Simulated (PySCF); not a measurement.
# C4H7F: core binding energies at several levels of theory

Aim: compute the core binding energies of C4H7F (`C=C[C@H](C)F`) at several levels, and see how far they spread and what each costs.

The runs use PySCF 2.14.0, with density-fitted response routines of our own; the level of theory stands in each step. All values are computed, except where a source is named. Atoms are numbered from 0 throughout.

**1. The molecule as given**

12 atoms, charge 0, multiplicity 1; geometry from: GFN2-xTB. The atoms were then displaced at random by about 0.01 Å, so the start is not that level's minimum.

Bonds of the start (Å): C0–C1 1.33, C1–C2 1.51, C2–C3 1.48, C2–F4 1.38, C0–H5 1.06, C0–H6 1.09, C1–H7 1.08, C2–H8 1.10, C3–H9 1.09, C3–H10 1.13, C3–H11 1.08.

**2. Optimising the geometry at PBE0-D3(BJ)/def2-SVP**

Job settings and geometry (Å):

```
{"job": {"xc": "PBE0", "basis": "def2-SVP", "d3": "d3bj", "grid": 1, "shake": 0.01, "kind": "geom"}, "charge": 0, "multiplicity": 1}
C      1.942440     0.371670    -0.072760
C      0.868270    -0.380110    -0.288420
C     -0.401920    -0.355320     0.526540
C     -1.547420     0.123710    -0.284970
F     -0.237070     0.475570     1.616870
H      2.793010     0.352900    -0.704080
H      1.953550     1.101900     0.735720
H      0.862470    -1.083170    -1.103690
H     -0.577880    -1.346590     0.973350
H     -1.762000    -0.563640    -1.096670
H     -2.474770     0.157700     0.357120
H     -1.378980     1.117120    -0.668030
```

Started as:

```sh
> OMP_NUM_THREADS=1 python probes_run.py task.json out
```

The driver reads the jobs from task.json and runs them one after another.

What it wrote:

```text
step   0  E = -255.97889073  max force = 0.035446
step   1  E = -255.98260164  max force = 0.005865
step   2  E = -255.98267461  max force = 0.002264
step   3  E = -255.98269195  max force = 0.002014
step   4  E = -255.98272998  max force = 0.000313
step   5  E = -255.98273398  max force = 0.000260
optimisation converged
```

It took 35 s on 1 thread of Arm Neoverse N1, shared host; peak memory 0.43 GiB.

Along the way:

```csv
step,energy from step 0 (eV),largest force component (eV/Å)
0,0.0000,1.8227
1,-0.1010,0.3016
2,-0.1030,0.1164
3,-0.1034,0.1036
4,-0.1045,0.0161
5,-0.1046,0.0134
```

Close pairs (by a distance rule), those that changed most:

```csv
bond,before (Å),after (Å),change (Å)
C0–H5,1.059,1.093,+0.033
C2–C3,1.483,1.516,+0.033
C3–H10,1.128,1.099,-0.029
C3–H11,1.078,1.100,+0.022
C1–H7,1.077,1.097,+0.020
C3–H9,1.085,1.100,+0.015
C1–C2,1.509,1.497,-0.012
C2–H8,1.101,1.108,+0.006
```

The next job starts from the end point, and lists it.

| at the end point | value |
| --- | --- |
| point group (found at 0.08 Å tolerance) | C1 |
| rotational constants (GHz, main isotopes) | 8.129, 4.076, 3.067 |
| dipole moment (D) | 1.69 |

**3. Core-electron binding energies: SCAN, X2C**

Job settings and geometry (Å):

```
{"job": {"kind": "xps"}, "charge": 0, "multiplicity": 1}
C      1.871841     0.374227    -0.106455
C      0.806827    -0.393842    -0.325422
C     -0.417889    -0.401444     0.536268
C     -1.662481     0.030387    -0.213566
F     -0.242921     0.431679     1.620722
H      2.739558     0.350174    -0.770187
H      1.902914     1.048039     0.753132
H      0.776319    -1.075451    -1.183863
H     -0.566364    -1.424398     0.933992
H     -1.864686    -0.647340    -1.056110
H     -2.533140     0.021955     0.457573
H     -1.527650     1.047887    -0.609340
```

Method: delta-SCF UKS SCAN, pcX-2 on the ionised atom, pcseg-1 elsewhere, spin-free X2C.

What it wrote:

```text
ground state, core basis on atom 0 (C), 136 functions
  cycle   1  E = -256.39300391  |g| = 5.53e-01
  cycle   2  E = -256.33608445  |g| = 7.85e-01
  cycle   3  E = -256.45754879  |g| = 1.29e-01
  cycle   4  E = -256.46075218  |g| = 4.07e-02
  cycle   5  E = -256.46108976  |g| = 1.99e-02
  cycle   6  E = -256.46118554  |g| = 3.99e-03
  cycle   7  E = -256.46118831  |g| = 6.71e-04
  cycle   8  E = -256.46118829  |g| = 1.52e-04
  E(ground) = -256.46553077 Eh
hole in C 1s of atom 0
  cycle   1  E = -245.21831725  |g| = 1.50e+00
  cycle   2  E = -244.40430965  |g| = 1.86e+00
  cycle   3  E = -245.70778359  |g| = 4.19e-01
  cycle   4  E = -245.77092368  |g| = 2.08e-01
  cycle   5  E = -245.79114097  |g| = 5.08e-02
  cycle   6  E = -245.79211186  |g| = 1.65e-02
  cycle   7  E = -245.79220392  |g| = 1.12e-02
  cycle   8  E = -245.79227367  |g| = 2.90e-03
  cycle   9  E = -245.79228813  |g| = 1.90e-03
  cycle  10  E = -245.79229358  |g| = 9.36e-04
  cycle  11  E = -245.79229471  |g| = 4.04e-04
  E(ion) = -245.79607468 Eh   <S^2> = 0.7875   hole on atom = 1.000   binding energy = 290.331 eV
ground state, core basis on atom 1 (C), 136 functions
  cycle   1  E = -256.46132971  |g| = 6.25e-02
  cycle   2  E = -256.46054737  |g| = 6.20e-02
  cycle   3  E = -256.46116297  |g| = 3.87e-02
  cycle   4  E = -256.46156003  |g| = 6.25e-03
  cycle   5  E = -256.46156970  |g| = 1.07e-03
  cycle   6  E = -256.46156944  |g| = 3.40e-04
  E(ground) = -256.46617194 Eh
hole in C 1s of atom 1
  cycle   1  E = -245.20663456  |g| = 1.51e+00
  cycle   2  E = -244.38559814  |g| = 1.93e+00
  cycle   3  E = -245.65886194  |g| = 5.22e-01
  cycle   4  E = -245.73093522  |g| = 3.18e-01
  cycle   5  E = -245.77639309  |g| = 6.77e-02
  cycle   6  E = -245.77803845  |g| = 2.44e-02
  cycle   7  E = -245.77832451  |g| = 1.09e-02
  cycle   8  E = -245.77841698  |g| = 6.27e-03
  cycle   9  E = -245.77845996  |g| = 3.21e-03
  cycle  10  E = -245.77849449  |g| = 2.08e-03
  cycle  11  E = -245.77850444  |g| = 9.75e-04
  cycle  12  E = -245.77850769  |g| = 4.59e-04
  E(ion) = -245.78224424 Eh   <S^2> = 0.8074   hole on atom = 1.000   binding energy = 290.724 eV
ground state, core basis on atom 2 (C), 136 functions
  cycle   1  E = -256.46502159  |g| = 6.05e-02
  cycle   2  E = -256.46467010  |g| = 4.44e-02
  cycle   3  E = -256.46470746  |g| = 4.21e-02
  cycle   4  E = -256.46515935  |g| = 5.46e-03
  cycle   5  E = -256.46516614  |g| = 7.19e-04
  cycle   6  E = -256.46516608  |g| = 2.51e-04
  E(ground) = -256.46891445 Eh
hole in C 1s of atom 2
  cycle   1  E = -245.13620221  |g| = 1.51e+00
  cycle   2  E = -243.51197163  |g| = 2.28e+00
  cycle   3  E = -245.55663322  |g| = 5.37e-01
  cycle   4  E = -245.65153697  |g| = 3.04e-01
  cycle   5  E = -245.68577412  |g| = 1.17e-01
  cycle   6  E = -245.69051582  |g| = 4.41e-02
  cycle   7  E = -245.69143695  |g| = 1.88e-02
  cycle   8  E = -245.69157425  |g| = 1.01e-02
  cycle   9  E = -245.69163284  |g| = 2.50e-03
  cycle  10  E = -245.69163986  |g| = 1.40e-03
  cycle  11  E = -245.69163995  |g| = 5.34e-04
  cycle  12  E = -245.69164055  |g| = 1.80e-04
  E(ion) = -245.69582569 Eh   <S^2> = 0.7744   hole on atom = 1.000   binding energy = 293.151 eV
ground state, core basis on atom 3 (C), 136 functions
  cycle   1  E = -256.45967795  |g| = 5.79e-02
  cycle   2  E = -256.45962502  |g| = 2.31e-02
  cycle   3  E = -256.45958989  |g| = 2.60e-02
  cycle   4  E = -256.45974048  |g| = 6.85e-03
  cycle   5  E = -256.45975274  |g| = 5.31e-04
  cycle   6  E = -256.45975367  |g| = 2.23e-04
  E(ground) = -256.46435407 Eh
hole in C 1s of atom 3
  cycle   1  E = -245.21247257  |g| = 1.50e+00
  cycle   2  E = -244.58526740  |g| = 1.78e+00
  cycle   3  E = -245.70240853  |g| = 3.97e-01
  cycle   4  E = -245.72156838  |g| = 3.23e-01
  cycle   5  E = -245.76688208  |g| = 5.96e-02
  cycle   6  E = -245.76824857  |g| = 2.84e-02
  cycle   7  E = -245.76862310  |g| = 8.41e-03
  cycle   8  E = -245.76864395  |g| = 5.33e-03
  cycle   9  E = -245.76866061  |g| = 1.15e-03
  cycle  10  E = -245.76866364  |g| = 7.76e-04
  cycle  11  E = -245.76866541  |g| = 5.62e-04
  cycle  12  E = -245.76866738  |g| = 4.31e-04
  E(ion) = -245.77230691 Eh   <S^2> = 0.7681   hole on atom = 1.000   binding energy = 290.945 eV
ground state, core basis on atom 4 (F), 136 functions
  cycle   1  E = -256.50476783  |g| = 1.16e-01
  cycle   2  E = -256.50459152  |g| = 4.69e-02
  cycle   3  E = -256.50446938  |g| = 5.64e-02
  cycle   4  E = -256.50490412  |g| = 3.66e-03
  cycle   5  E = -256.50490592  |g| = 6.62e-04
  cycle   6  E = -256.50490519  |g| = 1.75e-04
  E(ground) = -256.51110565 Eh
hole in F 1s of atom 4
  cycle   1  E = -230.16749598  |g| = 2.58e+00
  cycle   2  E = -230.03652002  |g| = 2.17e+00
  cycle   3  E = -231.01351193  |g| = 3.60e-01
  cycle   4  E = -231.04280256  |g| = 1.79e-01
  cycle   5  E = -231.05811522  |g| = 3.19e-02
  cycle   6  E = -231.05854700  |g| = 6.45e-03
  cycle   7  E = -231.05856560  |g| = 1.61e-03
  cycle   8  E = -231.05856703  |g| = 7.90e-04
  cycle   9  E = -231.05856642  |g| = 3.58e-04
  E(ion) = -231.07074641 Eh   <S^2> = 0.7569   hole on atom = 1.000   binding energy = 692.267 eV
```

Run time: 52 s. Hardware: 1 thread of Arm Neoverse N1, shared host; peak memory 0.5 GiB.

Binding energies by hole, beside the orbital energy of the ground state; the difference holds orbital relaxation and, for a density functional, its self-interaction error:

```csv
hole,stands for,environment,ΔSCF (eV),−ε (eV),⟨S²⟩
C1s on C0,C0,terminal =CH2 carbon,290.33,273.6,0.788
C1s on C1,C1,alkene CH,290.72,273.9,0.807
C1s on C2,C2,allylic sp3 CH bonded to F,293.15,275.9,0.774
C1s on C3,C3,methyl carbon,290.95,273.7,0.768
F1s on F4,F4,fluorine on an sp3 carbon,692.27,666.3,0.757
```

**4. X-ray photoelectron lines: B3LYP, X2C**

The job, as its differences from that of step 3:

```diff
@@ -1,2 +1,2 @@
-{"job": {"kind": "xps"}, "charge": 0, "multiplicity": 1}
+{"job": {"kind": "xps", "xc": "B3LYP"}, "charge": 0, "multiplicity": 1}
 C      1.871841     0.374227    -0.106455
```

Level: delta-SCF UKS B3LYP, pcX-2 on the ionised atom, pcseg-1 elsewhere, spin-free X2C.

What it wrote:

```text
ground state, core basis on atom 0 (C), 136 functions
  cycle   1  E = -256.51979825  |g| = 5.20e-01
  cycle   2  E = -256.47734789  |g| = 7.23e-01
  cycle   3  E = -256.57489129  |g| = 9.65e-02
  cycle   4  E = -256.57673934  |g| = 3.50e-02
  cycle   5  E = -256.57702120  |g| = 1.14e-02
  cycle   6  E = -256.57705087  |g| = 2.82e-03
  cycle   7  E = -256.57705174  |g| = 2.66e-04
  E(ground) = -256.57717530 Eh
hole in C 1s of atom 0
  cycle   1  E = -245.33699224  |g| = 1.51e+00
  cycle   2  E = -244.74878982  |g| = 1.77e+00
  cycle   3  E = -245.85189872  |g| = 3.30e-01
  cycle   4  E = -245.88935494  |g| = 1.56e-01
  cycle   5  E = -245.90119914  |g| = 3.33e-02
  cycle   6  E = -245.90165171  |g| = 1.52e-02
  cycle   7  E = -245.90174155  |g| = 3.17e-03
  cycle   8  E = -245.90176100  |g| = 1.61e-03
  cycle   9  E = -245.90176770  |g| = 1.04e-03
  cycle  10  E = -245.90176933  |g| = 5.02e-04
  cycle  11  E = -245.90176940  |g| = 1.08e-04
  E(ion) = -245.90184165 Eh   <S^2> = 0.7698   hole on atom = 1.000   binding energy = 290.491 eV
ground state, core basis on atom 1 (C), 136 functions
  cycle   1  E = -256.57735737  |g| = 4.34e-02
  cycle   2  E = -256.57722931  |g| = 2.80e-02
  cycle   3  E = -256.57727721  |g| = 2.42e-02
  cycle   4  E = -256.57742463  |g| = 3.18e-03
  cycle   5  E = -256.57742681  |g| = 2.74e-04
  E(ground) = -256.57744164 Eh
hole in C 1s of atom 1
  cycle   1  E = -245.32666550  |g| = 1.52e+00
  cycle   2  E = -244.65550875  |g| = 1.86e+00
  cycle   3  E = -245.81379856  |g| = 4.16e-01
  cycle   4  E = -245.86390748  |g| = 2.33e-01
  cycle   5  E = -245.88802765  |g| = 4.09e-02
  cycle   6  E = -245.88866944  |g| = 1.47e-02
  cycle   7  E = -245.88878484  |g| = 4.36e-03
  cycle   8  E = -245.88881606  |g| = 2.73e-03
  cycle   9  E = -245.88883249  |g| = 1.36e-03
  cycle  10  E = -245.88883906  |g| = 5.14e-04
  cycle  11  E = -245.88883919  |g| = 1.73e-04
  E(ion) = -245.88882368 Eh   <S^2> = 0.7750   hole on atom = 1.000   binding energy = 290.852 eV
ground state, core basis on atom 2 (C), 136 functions
  cycle   1  E = -256.57974956  |g| = 4.67e-02
  cycle   2  E = -256.57965958  |g| = 3.36e-02
  cycle   3  E = -256.57980973  |g| = 1.81e-02
  cycle   4  E = -256.57986242  |g| = 3.81e-03
  cycle   5  E = -256.57986618  |g| = 5.93e-04
  cycle   6  E = -256.57986555  |g| = 1.64e-04
  E(ground) = -256.57981948 Eh
hole in C 1s of atom 2
  cycle   1  E = -245.25433386  |g| = 1.51e+00
  cycle   2  E = -244.41133883  |g| = 2.02e+00
  cycle   3  E = -245.72993874  |g| = 4.37e-01
  cycle   4  E = -245.77105539  |g| = 2.85e-01
  cycle   5  E = -245.80270574  |g| = 4.28e-02
  cycle   6  E = -245.80336492  |g| = 2.10e-02
  cycle   7  E = -245.80357810  |g| = 3.96e-03
  cycle   8  E = -245.80358604  |g| = 1.62e-03
  cycle   9  E = -245.80358869  |g| = 5.75e-04
  cycle  10  E = -245.80358931  |g| = 1.64e-04
  E(ion) = -245.80353817 Eh   <S^2> = 0.7610   hole on atom = 1.000   binding energy = 293.238 eV
ground state, core basis on atom 3 (C), 136 functions
  cycle   1  E = -256.57553964  |g| = 4.40e-02
  cycle   2  E = -256.57549694  |g| = 2.31e-02
  cycle   3  E = -256.57553591  |g| = 1.84e-02
  cycle   4  E = -256.57560302  |g| = 4.22e-03
  cycle   5  E = -256.57560650  |g| = 3.88e-04
  E(ground) = -256.57590123 Eh
hole in C 1s of atom 3
  cycle   1  E = -245.33146930  |g| = 1.51e+00
  cycle   2  E = -244.86399209  |g| = 1.70e+00
  cycle   3  E = -245.84238377  |g| = 3.02e-01
  cycle   4  E = -245.86267067  |g| = 2.01e-01
  cycle   5  E = -245.87911618  |g| = 3.26e-02
  cycle   6  E = -245.87954960  |g| = 1.30e-02
  cycle   7  E = -245.87963312  |g| = 3.03e-03
  cycle   8  E = -245.87963750  |g| = 1.63e-03
  cycle   9  E = -245.87963895  |g| = 4.49e-04
  E(ion) = -245.87986780 Eh   <S^2> = 0.7597   hole on atom = 1.000   binding energy = 291.054 eV
ground state, core basis on atom 4 (F), 136 functions
  cycle   1  E = -256.62607729  |g| = 8.12e-02
  cycle   2  E = -256.62596212  |g| = 4.07e-02
  cycle   3  E = -256.62599892  |g| = 3.74e-02
  cycle   4  E = -256.62618772  |g| = 2.20e-03
  cycle   5  E = -256.62618935  |g| = 1.01e-03
  cycle   6  E = -256.62618958  |g| = 1.32e-04
  E(ground) = -256.62629972 Eh
hole in F 1s of atom 4
  cycle   1  E = -230.29940605  |g| = 2.60e+00
  cycle   2  E = -230.28772412  |g| = 2.13e+00
  cycle   3  E = -231.17386447  |g| = 2.86e-01
  cycle   4  E = -231.19055648  |g| = 1.19e-01
  cycle   5  E = -231.19721941  |g| = 2.13e-02
  cycle   6  E = -231.19734404  |g| = 1.26e-02
  cycle   7  E = -231.19742553  |g| = 1.99e-03
  cycle   8  E = -231.19742834  |g| = 3.28e-04
  E(ion) = -231.19759813 Eh   <S^2> = 0.7547   hole on atom = 1.000   binding energy = 691.950 eV
```

Wall time 53 s (1 thread of Arm Neoverse N1, shared host); peak memory 0.56 GiB.

Binding energies by hole, beside the orbital energy of the ground state; the difference holds orbital relaxation and, for a density functional, its self-interaction error:

```
     hole  stands for                 environment  ΔSCF (eV)  −ε (eV)   ⟨S²⟩
C1s on C0          C0        terminal =CH2 carbon     290.49    276.9  0.770
C1s on C1          C1                   alkene CH     290.85    277.2  0.775
C1s on C2          C2  allylic sp3 CH bonded to F     293.24    279.3  0.761
C1s on C3          C3               methyl carbon     291.05    277.1  0.760
F1s on F4          F4   fluorine on an sp3 carbon     691.95    671.7  0.755
```

**5. Core holes by ΔSCF: PBE0, X2C**

The job, as its differences from that of step 4:

```diff
@@ -1,2 +1,2 @@
-{"job": {"kind": "xps", "xc": "B3LYP"}, "charge": 0, "multiplicity": 1}
+{"job": {"kind": "xps", "xc": "PBE0"}, "charge": 0, "multiplicity": 1}
 C      1.871841     0.374227    -0.106455
```

With the program's defaults for keys left out, this is: delta-SCF UKS PBE0, pcX-2 on the ionised atom, pcseg-1 elsewhere, spin-free X2C.

What it wrote:

```text
ground state, core basis on atom 0 (C), 136 functions
  cycle   1  E = -256.22794869  |g| = 4.79e-01
  cycle   2  E = -256.20212840  |g| = 6.28e-01
  cycle   3  E = -256.27469293  |g| = 8.24e-02
  cycle   4  E = -256.27602272  |g| = 3.08e-02
  cycle   5  E = -256.27624361  |g| = 9.14e-03
  cycle   6  E = -256.27626347  |g| = 2.38e-03
  cycle   7  E = -256.27626431  |g| = 2.13e-04
  E(ground) = -256.27636044 Eh
hole in C 1s of atom 0
  cycle   1  E = -245.05718341  |g| = 1.51e+00
  cycle   2  E = -244.61154261  |g| = 1.65e+00
  cycle   3  E = -245.57521191  |g| = 3.18e-01
  cycle   4  E = -245.61153050  |g| = 1.43e-01
  cycle   5  E = -245.62137800  |g| = 3.08e-02
  cycle   6  E = -245.62178454  |g| = 1.35e-02
  cycle   7  E = -245.62187457  |g| = 3.80e-03
  cycle   8  E = -245.62191256  |g| = 2.13e-03
  cycle   9  E = -245.62192554  |g| = 1.33e-03
  cycle  10  E = -245.62192939  |g| = 5.66e-04
  cycle  11  E = -245.62192943  |g| = 1.18e-04
  E(ion) = -245.62197974 Eh   <S^2> = 0.7788   hole on atom = 1.000   binding energy = 289.920 eV
ground state, core basis on atom 1 (C), 136 functions
  cycle   1  E = -256.27710919  |g| = 5.96e-02
  cycle   2  E = -256.27697057  |g| = 2.95e-02
  cycle   3  E = -256.27693918  |g| = 3.14e-02
  cycle   4  E = -256.27718825  |g| = 1.97e-03
  cycle   5  E = -256.27718984  |g| = 2.18e-04
  E(ground) = -256.27720277 Eh
hole in C 1s of atom 1
  cycle   1  E = -245.04673496  |g| = 1.52e+00
  cycle   2  E = -244.51662993  |g| = 1.74e+00
  cycle   3  E = -245.54013419  |g| = 3.96e-01
  cycle   4  E = -245.58968677  |g| = 2.02e-01
  cycle   5  E = -245.60783703  |g| = 3.57e-02
  cycle   6  E = -245.60837901  |g| = 1.30e-02
  cycle   7  E = -245.60849628  |g| = 4.98e-03
  cycle   8  E = -245.60855741  |g| = 3.34e-03
  cycle   9  E = -245.60859547  |g| = 1.75e-03
  cycle  10  E = -245.60860663  |g| = 6.30e-04
  cycle  11  E = -245.60860740  |g| = 1.69e-04
  E(ion) = -245.60860115 Eh   <S^2> = 0.7881   hole on atom = 1.000   binding energy = 290.307 eV
ground state, core basis on atom 2 (C), 136 functions
  cycle   1  E = -256.28034029  |g| = 6.17e-02
  cycle   2  E = -256.28030103  |g| = 2.88e-02
  cycle   3  E = -256.28036988  |g| = 2.22e-02
  cycle   4  E = -256.28045913  |g| = 2.83e-03
  cycle   5  E = -256.28046052  |g| = 3.05e-04
  E(ground) = -256.28043519 Eh
hole in C 1s of atom 2
  cycle   1  E = -244.97609473  |g| = 1.51e+00
  cycle   2  E = -244.31112763  |g| = 1.88e+00
  cycle   3  E = -245.45681582  |g| = 4.16e-01
  cycle   4  E = -245.49964914  |g| = 2.45e-01
  cycle   5  E = -245.52288613  |g| = 3.62e-02
  cycle   6  E = -245.52338648  |g| = 1.69e-02
  cycle   7  E = -245.52352561  |g| = 3.62e-03
  cycle   8  E = -245.52353497  |g| = 1.72e-03
  cycle   9  E = -245.52353873  |g| = 6.45e-04
  cycle  10  E = -245.52353873  |g| = 1.82e-04
  E(ion) = -245.52349359 Eh   <S^2> = 0.7649   hole on atom = 1.000   binding energy = 292.711 eV
ground state, core basis on atom 3 (C), 136 functions
  cycle   1  E = -256.27506009  |g| = 5.97e-02
  cycle   2  E = -256.27502138  |g| = 2.26e-02
  cycle   3  E = -256.27501686  |g| = 2.30e-02
  cycle   4  E = -256.27513090  |g| = 4.07e-03
  cycle   5  E = -256.27513470  |g| = 2.84e-04
  E(ground) = -256.27538429 Eh
hole in C 1s of atom 3
  cycle   1  E = -245.05314619  |g| = 1.51e+00
  cycle   2  E = -244.72580228  |g| = 1.57e+00
  cycle   3  E = -245.56787908  |g| = 2.82e-01
  cycle   4  E = -245.58861873  |g| = 1.69e-01
  cycle   5  E = -245.60001900  |g| = 2.74e-02
  cycle   6  E = -245.60033262  |g| = 1.03e-02
  cycle   7  E = -245.60038628  |g| = 2.77e-03
  cycle   8  E = -245.60039173  |g| = 1.58e-03
  cycle   9  E = -245.60039390  |g| = 4.73e-04
  E(ion) = -245.60055858 Eh   <S^2> = 0.7626   hole on atom = 1.000   binding energy = 290.477 eV
ground state, core basis on atom 4 (F), 136 functions
  cycle   1  E = -256.32585182  |g| = 1.09e-01
  cycle   2  E = -256.32576140  |g| = 3.91e-02
  cycle   3  E = -256.32573353  |g| = 4.22e-02
  cycle   4  E = -256.32598771  |g| = 2.69e-03
  cycle   5  E = -256.32598943  |g| = 8.54e-04
  cycle   6  E = -256.32598916  |g| = 1.79e-04
  E(ground) = -256.32611067 Eh
hole in F 1s of atom 4
  cycle   1  E = -230.01740539  |g| = 2.60e+00
  cycle   2  E = -230.10308677  |g| = 2.02e+00
  cycle   3  E = -230.89963346  |g| = 2.60e-01
  cycle   4  E = -230.91392638  |g| = 9.98e-02
  cycle   5  E = -230.91856464  |g| = 1.93e-02
  cycle   6  E = -230.91867921  |g| = 1.08e-02
  cycle   7  E = -230.91873787  |g| = 1.70e-03
  cycle   8  E = -230.91873956  |g| = 3.63e-04
  E(ion) = -230.91887463 Eh   <S^2> = 0.7554   hole on atom = 1.000   binding energy = 691.366 eV
```

Run time: 52 s. Hardware: 1 thread of Arm Neoverse N1, shared host; peak memory 0.56 GiB.

Binding energies by hole, beside the orbital energy of the ground state; the difference holds orbital relaxation and, for a density functional, its self-interaction error:

```
     hole  stands for                 environment  ΔSCF (eV)  −ε (eV)   ⟨S²⟩
C1s on C0          C0        terminal =CH2 carbon     289.92    278.3  0.779
C1s on C1          C1                   alkene CH     290.31    278.6  0.788
C1s on C2          C2  allylic sp3 CH bonded to F     292.71    280.6  0.765
C1s on C3          C3               methyl carbon     290.48    278.4  0.763
F1s on F4          F4   fluorine on an sp3 carbon     691.37    674.1  0.755
```

(Part 1 of 3 ends here.)
